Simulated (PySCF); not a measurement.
**Computed spin Hamiltonian**

Species: C5H9S (doublet state).
Numbering: `[CH2:1][C@H:2]1[CH2:3][C@@H:4]([SH:5])[CH2:6]1` (hydrogens: H7, H8 on C1; H9 on C2; H10, H11 on C3; H12 on C4; H13 on S5; H14, H15 on C6)

Cartesian coordinates in Å at the GFN2-xTB level; atoms count from 1:
```
atom  x, y, z in Å
C1    -2.0653    0.4511   -0.3256
C2    -0.9877   -0.2575    0.3453
C3     0.2035   -0.7540   -0.5370
C4     1.1840   -0.2031    0.4985
S5     2.5754    0.8012   -0.1354
C6     0.0511    0.6000    1.1336
H7    -1.8405    1.2964   -0.9480
H8    -3.0895    0.1555   -0.2151
H9    -1.3705   -1.0699    0.9640
H10    0.2538   -0.2123   -1.4793
H11    0.2430   -1.8247   -0.7264
H12    1.6020   -0.9630    1.1584
H13    3.2125   -0.2137   -0.7153
H14    0.0480    1.6357    0.8004
H15   -0.0243    0.5665    2.2176
```

The hyperfine couplings belong to this conformer and change with its torsions.

Level of theory: UKS B3LYP, pcH-1 on C H S, non-relativistic, mean-field spin-orbit, GIAO (PySCF 2.14.0). The structure is a single GFN2-xTB conformer in the gas phase; no vibrational or solvent corrections. A GFN2-xTB geometry isn't a minimum of the functional, and hyperfine couplings can be far from their values at a DFT geometry. Stability of the SCF solution: not tested.

```json
{"g1, g2, g3": "2.00211, 2.00266, 2.00285", "g_iso": "2.00254", "Form of g": "rhombic: the two nearest values differ by 26 % of g3 − g1", "⟨S²⟩": "0.7539 (exact 0.7500)", "Total energy": "-594.07226 Eh", "Basis functions": "250"}
```

Hyperfine couplings atom by atom, in MHz; T1 to T3 are the principal values of the dipolar part; ρ(0) is the spin density at the nucleus:

```tsv
atom	isotope	a_iso	of which spin–orbit	T1	T2	T3	Mulliken spin population	ρ(0) (bohr⁻³)
C1	13C	84.4	-0.1	-79.1	-78.3	157.4	1.06	0.0751
C2	13C	-37.6	0.0	-1.7	-1.5	3.2	-0.10	-0.0334
C3	13C	80.5	0.0	-7.0	-6.5	13.5	0.06	0.0716
C4	13C	-4.5	0.0	-1.2	0.5	0.7	0.01	-0.0040
S5	33S	0.2	0.0	-0.3	-0.2	0.6	0.00	0.0005
C6	13C	79.2	0.0	-6.3	-5.7	12.0	0.06	0.0704
H7	1H	-61.2	0.0	-37.9	-0.3	38.2	-0.05	-0.0137
H8	1H	-63.3	0.0	-38.6	0.2	38.4	-0.05	-0.0142
H9	1H	3.8	0.0	-4.5	-4.1	8.7	0.00	0.0008
H10	1H	-4.8	0.0	-5.9	-1.7	7.6	0.00	-0.0011
H11	1H	0.3	0.0	-4.1	-2.0	6.1	0.00	0.0001
H12	1H	-0.1	0.0	-1.6	-0.8	2.4	0.00	0.0000
H13	1H	2.0	0.0	-0.7	-0.5	1.2	0.00	0.0005
H14	1H	-4.4	0.0	-5.5	-1.8	7.4	0.00	-0.0010
H15	1H	0.6	0.0	-3.8	-1.9	5.8	0.00	0.0001
```

The largest Mulliken spin populations are on C1 (+1.06), C2 (-0.10) and C3 (+0.06). C1 is the only atom above +0.15. The angles at C1 add up to 360.0°, so it is planar; its axial dipolar tensor and the negative couplings of its protons fit spin in a p orbital normal to that plane.

Axes: g2 points within 12° of the C1–H7 bond.

Under fast tumbling the dipolar parts average out, and these isotropic splittings remain: 2 × 1H (H7/H8, I = 1/2, 3 lines) with 2.22 mT, 2 × 1H (H10/H14, I = 1/2, 3 lines) with 0.17 mT, 1 × 1H (H9, I = 1/2, 2 lines) with 0.13 mT and 1 × 1H (H13, I = 1/2, 2 lines) with 0.07 mT.

Nuclei that the bonding pattern makes equivalent are averaged, as if the motion that swaps them (rotation, inversion, ring flip) were fast.

The 13C coupling of C1 (84.4 MHz) shows only in satellite lines or after enrichment, since that isotope makes up about 1.07 % of natural carbon.

The spin density at the nucleus, in bohr⁻³, is negative for C2 (-0.0334), H7/H8 (-0.0139) and C4 (-0.0040), for instance. A restricted open-shell determinant has no negative spin density anywhere; here it arises because α and β orbitals differ (spin polarisation).

Hardware: an Arm Neoverse V1 with one thread, no GPU, shared host with 32 logical CPUs at a one-minute load of 11. Cost: 54 s (grids of density and orbitals included), 0.93 GiB resident at most.
